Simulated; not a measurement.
`NC(C=O)CF`, charge 0, multiplicity 1.

Give a relaxed structure at PBE0-D4/def2-TZVP. (Estimate.)

The program gave:
```xyz
12

N    -0.264   -0.484    1.428
C     0.061    0.332    0.287
C    -1.108    0.666   -0.622
O    -2.246    0.387   -0.374
C     1.194   -0.272   -0.509
F     0.798   -1.493   -1.028
H    -1.143   -0.174    1.825
H    -0.422   -1.436    1.117
H     0.437    1.312    0.628
H    -0.844    1.234   -1.543
H     2.057   -0.446    0.137
H     1.479    0.373   -1.345
```
This is one stationary point; other conformers may exist.

Wall-clock times of runs on this molecule (12 atoms): PBE0-D4/def2-TZVP relaxation, 44 s; PBE0-D4/def2-TZVP vibrational analysis, 3 min. They ran on 4 threads (processor not recorded). The program was a development build.
